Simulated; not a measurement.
How the surface energy of the (110) face of bcc Li moves with the method

No measured value is used here.

| level (code) | value (J/m²) |
|---|---|
| LDA | 0.56 |
| PBE | [?] |
| PBEsol | 0.52 |

Q: Some entries are withheld; supply them.

A: 
- PBE, value (J/m²): 0.49

Computed faces are unreconstructed. Each level is taken at its own relaxed cell. The program's density-functional and Hartree–Fock values are scalar-relativistic unless marked +SOC, with PAW data made under PBE.
